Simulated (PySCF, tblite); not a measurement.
# C3H7O radical: changes of charge

Aim: compute the changes of charge of C3H7O radical (`CCC[O]`).

Programs: tblite 0.8.0 and PySCF 2.14.0, with routines of our own; each step states its level. All values are computed. Atoms count from 0.

## 1. The system as given

11 atoms, charge 0, multiplicity 2; geometry from: start built from the parent or by distance geometry.

## 2. Optimising the geometry with GFN2-xTB

The job: settings as JSON, then the geometry in Å.

```
{"job": {"kind": "relax", "xc": "GFN2-xTB", "basis": "xTB"}, "charge": 0, "multiplicity": 2}
C     -1.255300    -0.010000    -0.036000
C      0.122900    -0.579000    -0.148200
C      1.233800     0.474100     0.173300
O      2.387400    -0.107600     0.042400
H     -1.412200     0.803500    -0.741400
H     -1.477600     0.387800     0.963100
H     -2.016500    -0.771000    -0.253900
H      0.278600    -0.997600    -1.127200
H      0.218700    -1.429500     0.584000
H      0.991900     1.318300    -0.505200
H      0.939000     0.916300     1.137100
```

On the command line:

```
$ OMP_NUM_THREADS=1 python redox_run.py task.json out
```

One launch serves the whole session: the jobs run in the order shown.

The log of the run:

```text
step      E/eV     max force
  0    -379.63584    1.567
  1    -379.71448    0.700
  2    -379.75951    0.631
  3    -379.79436    0.603
  4    -379.81481    0.443
  5    -379.82637    0.329
  6    -379.84095    0.391
  7    -379.84807    0.323
  8    -379.85540    0.161
  9    -379.85682    0.103
 10    -379.85749    0.061
 11    -379.85781    0.047
 12    -379.85803    0.036
 13    -379.85813    0.029
 14    -379.85819    0.017
 15    -379.85822    0.014
 16    -379.85825    0.011
 17    -379.85826    0.011
 18    -379.85828    0.010
 19    -379.85829    0.011
 20    -379.85831    0.015
 21    -379.85832    0.016
 22    -379.85833    0.014
 23    -379.85834    0.008
```

Relaxation path:

```csv
step,energy from step 0 (eV),largest force (eV/Å)
0,0.0000,1.5675
1,-0.0786,0.7002
2,-0.1237,0.6312
3,-0.1585,0.6029
4,-0.1790,0.4433
5,-0.1905,0.3288
6,-0.2051,0.3910
7,-0.2122,0.3233
8,-0.2196,0.1607
9,-0.2210,0.1035
10,-0.2217,0.0615
11,-0.2220,0.0466
12,-0.2222,0.0362
13,-0.2223,0.0291
14,-0.2224,0.0169
15,-0.2224,0.0139
16,-0.2224,0.0108
17,-0.2224,0.0106
18,-0.2224,0.0100
19,-0.2225,0.0112
20,-0.2225,0.0146
21,-0.2225,0.0165
22,-0.2225,0.0136
23,-0.2225,0.0083
```

Distances of close pairs at the start and the end, largest changes first:

```csv
bond,before (Å),after (Å),change (Å)
C1–H8,1.126,1.092,-0.034
C1–C2,1.564,1.531,-0.033
C0–C1,1.495,1.523,+0.027
C2–H10,1.101,1.123,+0.022
C1–H7,1.076,1.092,+0.016
C2–H9,1.110,1.123,+0.013
C0–H6,1.098,1.087,-0.011
C0–H5,1.098,1.088,-0.010
```

The end geometry stands in the next job.

## 3. Harmonic vibrations with GFN2-xTB

The job: settings as JSON, then the geometry in Å.

```
{"job": {"kind": "ir", "xc": "GFN2-xTB", "basis": "xTB"}, "charge": 0, "multiplicity": 2}
C     -1.296337    -0.007222    -0.036503
C      0.097616    -0.611073    -0.138149
C      1.195005     0.417150     0.148408
O      2.439853     0.021610     0.086549
H     -1.419288     0.805976    -0.749234
H     -1.478400     0.382245     0.963237
H     -2.049168    -0.761813    -0.249187
H      0.259765    -1.019790    -1.138109
H      0.204000    -1.436310     0.569479
H      1.052689     1.313783    -0.512687
H      1.005114     0.900784     1.143991
```

The log of the run:

```text
mode    cm-1     km/mol
  1      92.0     15.01
  2     212.3      0.25
  3     282.4      7.79
  4     483.4     13.51
  5     539.7     90.68
  6     777.7      0.12
  7     909.0     32.89
  8     970.7      9.74
  9    1080.0      2.30
 10    1104.3      1.17
 11    1127.6      3.13
 12    1194.3     31.94
 13    1222.4      0.08
 14    1244.6      7.67
 15    1310.9     19.22
 16    1359.8     45.09
 17    1417.9      2.64
 18    1467.9     10.10
 19    1502.6      3.85
 20    1505.6      5.27
 21    2510.5     15.33
 22    2620.3     21.68
 23    2975.0     12.85
 24    2989.7     14.65
 25    3028.9     47.23
 26    3032.0     34.28
 27    3048.6     23.10
ZPE 239.313  H(298)-E 255.813  G(298)-E 165.239 kJ/mol  S 303.79 J/(mol K)
```

The strongest bands and the atoms that carry them (share of the mass-weighted mode):

```csv
cm⁻¹,km/mol,atoms
540,90.7,"H10 31 %, H9 30 %, C2 30 %"
909,32.9,"H6 29 %, C2 25 %, C1 16 %, C0 10 %"
1194,31.9,"C2 36 %, H9 22 %, H10 21 %, O3 18 %"
1360,45.1,"C2 28 %, H9 18 %, H10 17 %, O3 13 %"
2620,21.7,"H10 48 %, H9 48 %"
3029,47.2,"H4 51 %, H5 38 %"
3032,34.3,"H5 52 %, H4 38 %"
3049,23.1,H6 90 %
```

## 4. Optimising the geometry at PBE0-D3(BJ)/ma-def2-SVP

The job, as its differences from that of step 3:

```diff
@@ -1,2 +1,2 @@
-{"job": {"kind": "ir", "xc": "GFN2-xTB", "basis": "xTB"}, "charge": 0, "multiplicity": 2}
+{"job": {"xc": "PBE0", "basis": "ma-def2-SVP", "d3": "d3bj", "grid": 1, "kind": "geom"}, "charge": 0, "multiplicity": 2}
 C     -1.296337    -0.007222    -0.036503
```

The log of the run:

```text
step   0  E = -193.32499596  max force = 0.033643
step   1  E = -193.32688245  max force = 0.002396
step   2  E = -193.32692753  max force = 0.000393
step   3  E = -193.32693415  max force = 0.000323
optimisation converged
```

Wall time 22 s (1 thread of Arm Neoverse V1, shared host).

Along the way:

```csv
step,energy from step 0 (eV),largest force component (eV/Å)
0,0.0000,1.7300
1,-0.0513,0.1232
2,-0.0526,0.0202
3,-0.0527,0.0166
```

Close pairs (by a distance rule), those that changed most:

```csv
bond,before (Å),after (Å),change (Å)
C2–O3,1.308,1.350,+0.043
C0–H5,1.088,1.102,+0.014
C0–H4,1.088,1.102,+0.014
C0–H6,1.087,1.100,+0.013
C1–H8,1.092,1.103,+0.010
C1–H7,1.092,1.103,+0.010
C1–C2,1.531,1.522,-0.009
C2–H10,1.123,1.118,-0.005
```

The next job starts from the end point, and lists it.

```csv
at the end point,value
point group (found at 0.08 Å tolerance),Cs
"rotational constants (GHz, main isotopes)","28.036, 3.945, 3.695"
dipole moment (D),2.30
⟨S²⟩,0.754
```

## 5. Harmonic vibrations (C3H7O radical): PBE0-D3(BJ)/ma-def2-SVP

The job: settings as JSON, then the geometry in Å.

```
{"job": {"xc": "PBE0", "basis": "ma-def2-SVP", "d3": "d3bj", "grid": 2, "kind": "hessian"}, "charge": 0, "multiplicity": 2}
C     -1.303266    -0.014128    -0.067097
C      0.098393    -0.598698    -0.135479
C      1.178195     0.426598     0.178420
O      2.456275    -0.007112     0.140063
H     -1.435215     0.808091    -0.789121
H     -1.524533     0.388746     0.934693
H     -2.066331    -0.773727    -0.291238
H      0.294964    -1.013782    -1.137848
H      0.201817    -1.437934     0.572104
H      1.105642     1.311795    -0.501831
H      1.012231     0.898947     1.178593
```

The log of the run:

```text
coarse grid: 8688 points
cycle   1  E = -193.1764933519  dE =  2.336e-01  |g| = 4.410e-01  |ddm| = 2.243e+00
cycle   2  E = -193.0133285173  dE =  1.632e-01  |g| = 8.047e-01  |ddm| = 1.717e+00
cycle   3  E = -193.2884839290  dE = -2.752e-01  |g| = 7.889e-02  |ddm| = 1.326e+00
cycle   4  E = -193.2913853266  dE = -2.901e-03  |g| = 5.794e-02  |ddm| = 1.294e-01
cycle   5  E = -193.2931766294  dE = -1.791e-03  |g| = 1.050e-02  |ddm| = 7.828e-02
cycle   6  E = -193.2932953030  dE = -1.187e-04  |g| = 2.322e-03  |ddm| = 2.250e-02
cycle   7  E = -193.2932997621  dE = -4.459e-06  |g| = 9.559e-04  |ddm| = 5.943e-03
final grid: 82440 points
cycle   8  E = -193.3269257098  dE = -1.523e-05  |g| = 5.932e-03  |ddm| = 2.315e-02
cycle   9  E = -193.3269117017  dE =  1.401e-05  |g| = 8.240e-03  |ddm| = 1.261e-02
cycle  10  E = -193.3269420337  dE = -3.033e-05  |g| = 6.961e-04  |ddm| = 8.019e-03
cycle  11  E = -193.3269422632  dE = -2.295e-07  |g| = 1.104e-04  |ddm| = 7.637e-04
cycle  12  E = -193.3269422713  dE = -8.081e-09  |g| = 4.348e-05  |ddm| = 1.778e-04
cycle  13  E = -193.3269422731  dE = -1.821e-09  |g| = 1.827e-05  |ddm| = 1.008e-04
cycle  14  E = -193.3269422736  dE = -4.713e-10  |g| = 8.786e-06  |ddm| = 4.026e-05
cycle  15  E = -193.3269422739  dE = -3.289e-10  |g| = 6.609e-06  |ddm| = 3.383e-05
cycle  16  E = -193.3269422743  dE = -3.700e-10  |g| = 6.150e-06  |ddm| = 4.070e-05
cycle  17  E = -193.3269422757  dE = -1.385e-09  |g| = 4.565e-06  |ddm| = 1.829e-04
cycle  18  E = -193.3269422769  dE = -1.280e-09  |g| = 2.751e-06  |ddm| = 2.893e-04
cycle  19  E = -193.3269422771  dE = -2.125e-10  |g| = 1.295e-06  |ddm| = 1.251e-04
cycle  20  E = -193.3269422772  dE = -2.672e-11  |g| = 4.628e-07  |ddm| = 5.390e-05
converged SCF energy = -193.3269422772

mode    cm-1
  1     112.0
  2     217.0
  3     234.6
  4     274.0
  5     485.4
  6     760.8
  7     896.4
  8     945.5
  9    1068.0
 10    1108.6
 11    1135.3
 12    1215.4
 13    1287.0
 14    1290.7
 15    1325.8
 16    1397.8
 17    1412.2
 18    1462.0
 19    1471.7
 20    1478.4
 21    2901.8
 22    2927.7
 23    3050.3
 24    3068.1
 25    3117.9
 26    3140.2
 27    3155.9
ZPE 244.878  H(298)-E 262.117  G(298)-E 170.099 kJ/mol  S 308.63 J/(mol K)
```

It took 4.7 min on 1 thread of Arm Neoverse V1, shared host; peak memory 1.7 GiB.

Zero-point energy 244.88 kJ/mol (xTB gave 239.31).

## 6. Single point (C₃H₇O radical): wB97X-D3(BJ)/ma-def2-TZVP

Geometry: PBE0-D3(BJ)/ma-def2-SVP.

The job, as its differences from that of step 5:

```diff
@@ -1,2 +1,2 @@
-{"job": {"xc": "PBE0", "basis": "ma-def2-SVP", "d3": "d3bj", "grid": 2, "kind": "hessian"}, "charge": 0, "multiplicity": 2}
+{"job": {"kind": "sp", "xc": "wB97X", "basis": "ma-def2-TZVP", "d3": "d3bj", "grid": 2}, "charge": 0, "multiplicity": 2}
 C     -1.303266    -0.014128    -0.067097
```

The log of the run:

```text
coarse grid: 8688 points
cycle   1  E = -193.6798835332  dE =  4.159e-01  |g| = 5.410e-01  |ddm| = 1.498e+00
cycle   2  E = -193.6179663878  dE =  6.192e-02  |g| = 7.720e-01  |ddm| = 1.029e+00
cycle   3  E = -193.8358551475  dE = -2.179e-01  |g| = 7.860e-02  |ddm| = 6.401e-01
cycle   4  E = -193.8432408803  dE = -7.386e-03  |g| = 3.613e-02  |ddm| = 1.226e-01
cycle   5  E = -193.8455573620  dE = -2.316e-03  |g| = 1.634e-02  |ddm| = 6.550e-02
cycle   6  E = -193.8461986465  dE = -6.413e-04  |g| = 4.773e-03  |ddm| = 3.804e-02
cycle   7  E = -193.8462612858  dE = -6.264e-05  |g| = 1.462e-03  |ddm| = 1.386e-02
cycle   8  E = -193.8462647650  dE = -3.479e-06  |g| = 4.574e-04  |ddm| = 3.572e-03
final grid: 82440 points
cycle   9  E = -193.8386578056  dE = -3.617e-05  |g| = 2.854e-03  |ddm| = 2.311e-02
cycle  10  E = -193.8386583043  dE = -4.987e-07  |g| = 2.692e-03  |ddm| = 3.219e-03
cycle  11  E = -193.8386608664  dE = -2.562e-06  |g| = 2.153e-04  |ddm| = 1.473e-03
cycle  12  E = -193.8386608945  dE = -2.805e-08  |g| = 9.820e-05  |ddm| = 3.116e-04
cycle  13  E = -193.8386609019  dE = -7.487e-09  |g| = 3.582e-05  |ddm| = 1.058e-04
converged SCF energy = -193.8386609019
```

Run time: 14 s. Hardware: 1 thread of Arm Neoverse V1, shared host; peak memory 0.62 GiB.

## 7. Single point (C3H7O−): wB97X-D3(BJ)/ma-def2-TZVP

Geometry: PBE0-D3(BJ)/ma-def2-SVP, that of another charge or spin state.

The job, as its differences from that of step 6:

```diff
@@ -1,2 +1,2 @@
-{"job": {"kind": "sp", "xc": "wB97X", "basis": "ma-def2-TZVP", "d3": "d3bj", "grid": 2}, "charge": 0, "multiplicity": 2}
+{"job": {"kind": "sp", "xc": "wB97X", "basis": "ma-def2-TZVP", "d3": "d3bj", "grid": 2}, "charge": -1, "multiplicity": 1}
 C     -1.303266    -0.014128    -0.067097
```

The log of the run:

```text
coarse grid: 8688 points
cycle   1  E = -193.6869455145  dE =  4.088e-01  |g| = 9.815e-01  |ddm| = 2.120e+00
cycle   2  E = -188.9448725333  dE =  4.742e+00  |g| = 2.799e+00  |ddm| = 3.153e+02
cycle   3  E = -193.8004913512  dE = -4.856e+00  |g| = 5.945e-01  |ddm| = 3.152e+02
cycle   4  E = -193.8642815830  dE = -6.379e-02  |g| = 3.778e-01  |ddm| = 4.249e-01
cycle   5  E = -193.8963600142  dE = -3.208e-02  |g| = 8.020e-02  |ddm| = 6.136e-01
cycle   6  E = -193.8985128723  dE = -2.153e-03  |g| = 1.241e-02  |ddm| = 5.249e-01
cycle   7  E = -193.8985764065  dE = -6.353e-05  |g| = 7.468e-03  |ddm| = 2.166e-01
cycle   8  E = -193.8985897566  dE = -1.335e-05  |g| = 3.185e-03  |ddm| = 7.525e-02
cycle   9  E = -193.8985932254  dE = -3.469e-06  |g| = 1.206e-03  |ddm| = 4.938e-02
final grid: 82440 points
cycle  10  E = -193.8911746103  dE = -3.479e-05  |g| = 6.019e-03  |ddm| = 3.751e-02
cycle  11  E = -193.8911710525  dE =  3.558e-06  |g| = 7.659e-03  |ddm| = 2.594e-02
cycle  12  E = -193.8911808561  dE = -9.804e-06  |g| = 4.330e-04  |ddm| = 1.422e-02
cycle  13  E = -193.8911809001  dE = -4.393e-08  |g| = 2.026e-04  |ddm| = 3.081e-03
cycle  14  E = -193.8911809136  dE = -1.357e-08  |g| = 3.476e-05  |ddm| = 9.740e-04
cycle  15  E = -193.8911809154  dE = -1.802e-09  |g| = 1.430e-05  |ddm| = 1.066e-03
converged SCF energy = -193.8911809154
```

It took 7.9 s on 1 thread of Arm Neoverse V1, shared host; peak memory 0.61 GiB.

## 8. Geometry optimisation with GFN2-xTB

This step treats C3H7O−, `CCC[O-]`.

The job: settings as JSON, then the geometry in Å.

```
{"job": {"kind": "relax", "xc": "GFN2-xTB", "basis": "xTB"}, "charge": -1, "multiplicity": 1}
C     -1.287000    -0.020200    -0.072400
C      0.087700    -0.590000    -0.158500
C      1.195600     0.419000     0.181600
O      2.453800     0.007500     0.119500
H     -1.438400     0.804300    -0.777800
H     -1.535500     0.387000     0.925900
H     -2.065900    -0.767900    -0.302200
H      0.306400    -1.004800    -1.132800
H      0.210800    -1.444800     0.570900
H      1.096300     1.309100    -0.496500
H      1.005300     0.895000     1.171700
```

The log of the run:

```text
step      E/eV     max force
  0    -386.33456    2.082
  1    -386.46304    0.936
  2    -386.51326    0.504
  3    -386.52831    0.249
  4    -386.53099    0.126
  5    -386.53242    0.090
  6    -386.53347    0.086
  7    -386.53423    0.082
  8    -386.53469    0.050
  9    -386.53492    0.038
 10    -386.53507    0.032
 11    -386.53519    0.025
 12    -386.53531    0.030
 13    -386.53545    0.039
 14    -386.53563    0.041
 15    -386.53581    0.043
 16    -386.53596    0.029
 17    -386.53606    0.027
 18    -386.53615    0.027
 19    -386.53623    0.026
 20    -386.53627    0.018
 21    -386.53629    0.008
```

Relaxation path:

```csv
step,energy from step 0 (eV),largest force (eV/Å)
0,0.0000,2.0818
1,-0.1285,0.9356
2,-0.1787,0.5041
3,-0.1937,0.2488
4,-0.1964,0.1265
5,-0.1979,0.0900
6,-0.1989,0.0864
7,-0.1997,0.0817
8,-0.2001,0.0503
9,-0.2004,0.0381
10,-0.2005,0.0320
11,-0.2006,0.0253
12,-0.2007,0.0303
13,-0.2009,0.0386
14,-0.2011,0.0412
15,-0.2013,0.0428
16,-0.2014,0.0291
17,-0.2015,0.0267
18,-0.2016,0.0266
19,-0.2017,0.0265
20,-0.2017,0.0183
21,-0.2017,0.0083
```

Close pairs (by a distance rule), those that changed most:

```csv
bond,before (Å),after (Å),change (Å)
C2–H10,1.115,1.159,+0.044
C1–C2,1.537,1.580,+0.043
C1–H8,1.130,1.094,-0.037
C2–H9,1.123,1.160,+0.036
C0–C1,1.491,1.521,+0.031
C2–O3,1.325,1.297,-0.029
C0–H5,1.106,1.091,-0.016
C1–H7,1.081,1.094,+0.013
```

The end geometry stands in the next job.

## 9. Harmonic vibrations with GFN2-xTB

The job: settings as JSON, then the geometry in Å.

```
{"job": {"kind": "ir", "xc": "GFN2-xTB", "basis": "xTB"}, "charge": -1, "multiplicity": 1}
C     -1.295185    -0.014334    -0.070611
C      0.105200    -0.604773    -0.143051
C      1.244097     0.441868     0.179372
O      2.454790    -0.019038     0.124511
H     -1.394825     0.807478    -0.780741
H     -1.486460     0.380479     0.927958
H     -2.063407    -0.760120    -0.297974
H      0.292823    -1.006122    -1.143162
H      0.201602    -1.431548     0.566741
H      1.029910     1.322809    -0.543560
H      0.940477     0.877438     1.209848
```

The log of the run:

```text
mode    cm-1     km/mol
  1     124.8      3.73
  2     203.8      0.68
  3     271.0      4.63
  4     460.2      4.32
  5     751.5      0.02
  6     822.8     82.65
  7     892.3     14.02
  8    1025.2     13.30
  9    1084.7      2.30
 10    1150.0     50.33
 11    1223.6    471.41
 12    1240.3     16.21
 13    1286.7     17.36
 14    1298.6      1.76
 15    1386.7    123.16
 16    1394.5     51.59
 17    1505.2     20.59
 18    1509.5    114.54
 19    1513.1      0.06
 20    1520.5      1.63
 21    2005.6    678.54
 22    2251.7    484.54
 23    2922.1    135.95
 24    2935.5    101.62
 25    2957.1    101.02
 26    2984.4    118.44
 27    2994.2     66.26
ZPE 237.554  H(298)-E 253.626  G(298)-E 165.378 kJ/mol  S 295.99 J/(mol K)
```

Which atoms move in the most intense modes:

```csv
cm⁻¹,km/mol,atoms
1224,471.4,"C2 52 %, O3 41 %"
1387,123.2,"H10 24 %, H9 24 %, H6 10 %, H4 10 %"
1510,114.5,"H9 44 %, H10 44 %"
2006,678.5,"H9 47 %, H10 46 %"
2252,484.5,"H10 49 %, H9 48 %"
2922,135.9,H6 89 %
2936,101.6,"H8 46 %, H7 43 %"
2984,118.4,"H4 45 %, H5 44 %"
```

## 10. Relaxing the molecule at PBE0-D3(BJ)/ma-def2-SVP

This step treats C₃H₇O−, `CCC[O-]`.

The job, as its differences from that of step 9:

```diff
@@ -1,2 +1,2 @@
-{"job": {"kind": "ir", "xc": "GFN2-xTB", "basis": "xTB"}, "charge": -1, "multiplicity": 1}
+{"job": {"xc": "PBE0", "basis": "ma-def2-SVP", "d3": "d3bj", "grid": 1, "kind": "geom"}, "charge": -1, "multiplicity": 1}
 C     -1.295185    -0.014334    -0.070611
```

The log of the run:

```text
step   0  E = -193.38049691  max force = 0.018742
step   1  E = -193.38158793  max force = 0.004863
step   2  E = -193.38178608  max force = 0.002120
step   3  E = -193.38183661  max force = 0.000446
step   4  E = -193.38185120  max force = 0.000593
step   5  E = -193.38188942  max force = 0.002016
step   6  E = -193.38191180  max force = 0.001960
step   7  E = -193.38192544  max force = 0.000890
step   8  E = -193.38192829  max force = 0.000132
optimisation converged
```

Wall time 28 s (1 thread of Arm Neoverse V1, shared host).

Along the way:

```csv
step,energy from step 0 (eV),largest force component (eV/Å)
0,0.0000,0.9638
1,-0.0297,0.2501
2,-0.0351,0.1090
3,-0.0365,0.0229
4,-0.0369,0.0305
5,-0.0379,0.1037
6,-0.0385,0.1008
7,-0.0389,0.0458
8,-0.0389,0.0068
```

Distances of close pairs at the start and the end, largest changes first:

```csv
bond,before (Å),after (Å),change (Å)
C1–C2,1.580,1.556,-0.024
C2–O3,1.297,1.319,+0.023
C0–H5,1.091,1.105,+0.014
C0–H4,1.091,1.105,+0.014
C1–H8,1.094,1.106,+0.012
C1–H7,1.094,1.106,+0.012
C0–H6,1.095,1.105,+0.010
C2–H9,1.160,1.150,-0.009
```

The next job starts from the end point, and lists it.

```csv
at the end point,value
point group (found at 0.08 Å tolerance),Cs
"rotational constants (GHz, main isotopes)","27.872, 3.920, 3.675"
```

## 11. Harmonic vibrations (C₃H₇O−, CCC[O-]): PBE0-D3(BJ)/ma-def2-SVP

The job: settings as JSON, then the geometry in Å.

```
{"job": {"xc": "PBE0", "basis": "ma-def2-SVP", "d3": "d3bj", "grid": 2, "kind": "hessian"}, "charge": -1, "multiplicity": 1}
C     -1.268027     0.001238    -0.262041
C      0.147484    -0.556297    -0.219530
C      1.193602     0.392936     0.433106
O      2.429026    -0.067628     0.478773
H     -1.303761     0.940939    -0.841902
H     -1.626407     0.241400     0.755083
H     -1.996086    -0.695442    -0.714839
H      0.501945    -0.791099    -1.240639
H      0.172311    -1.510926     0.338825
H      1.059561     1.379886    -0.142479
H      0.726162     0.647997     1.453037
```

The log of the run:

```text
coarse grid: 8688 points
cycle   1  E = -193.1450566119  dE =  2.404e-01  |g| = 9.099e-01  |ddm| = 3.157e+00
cycle   2  E = -188.0431746940  dE =  5.102e+00  |g| = 3.020e+00  |ddm| = 5.564e+02
cycle   3  E = -193.2828715756  dE = -5.240e+00  |g| = 4.676e-01  |ddm| = 5.564e+02
cycle   4  E = -193.3280160128  dE = -4.514e-02  |g| = 2.738e-01  |ddm| = 8.222e-01
cycle   5  E = -193.3479663081  dE = -1.995e-02  |g| = 3.608e-02  |ddm| = 6.321e-01
cycle   6  E = -193.3482260987  dE = -2.598e-04  |g| = 1.500e-02  |ddm| = 1.235e-01
cycle   7  E = -193.3482682587  dE = -4.216e-05  |g| = 5.000e-03  |ddm| = 2.336e-02
cycle   8  E = -193.3482748448  dE = -6.586e-06  |g| = 9.872e-04  |ddm| = 6.042e-03
final grid: 82440 points
cycle   9  E = -193.3819054156  dE = -1.082e-05  |g| = 1.020e-02  |ddm| = 4.974e-02
cycle  10  E = -193.3818612138  dE =  4.420e-05  |g| = 1.799e-02  |ddm| = 3.751e-02
cycle  11  E = -193.3819263368  dE = -6.512e-05  |g| = 1.749e-03  |ddm| = 3.142e-02
cycle  12  E = -193.3819270868  dE = -7.500e-07  |g| = 1.473e-04  |ddm| = 4.021e-03
cycle  13  E = -193.3819270922  dE = -5.458e-09  |g| = 4.975e-05  |ddm| = 5.306e-04
cycle  14  E = -193.3819270928  dE = -5.958e-10  |g| = 1.701e-05  |ddm| = 1.263e-04
cycle  15  E = -193.3819270929  dE = -7.981e-11  |g| = 2.624e-06  |ddm| = 7.164e-05
converged SCF energy = -193.3819270929

mode    cm-1
  1     115.2
  2     194.6
  3     279.9
  4     477.0
  5     740.7
  6     840.1
  7     866.5
  8    1028.9
  9    1087.7
 10    1164.3
 11    1235.0
 12    1258.3
 13    1262.4
 14    1272.1
 15    1356.3
 16    1375.2
 17    1447.8
 18    1452.0
 19    1454.0
 20    1469.7
 21    2481.4
 22    2553.5
 23    3010.0
 24    3022.2
 25    3067.8
 26    3091.0
 27    3099.1
ZPE 243.456  H(298)-E 259.572  G(298)-E 171.192 kJ/mol  S 296.43 J/(mol K)
```

Run time: 2.4 min. Hardware: 1 thread of Arm Neoverse V1, shared host; peak memory 1.6 GiB.

Zero-point energy 243.46 kJ/mol (xTB gave 237.55).

(Part 1 of 2 ends here.)
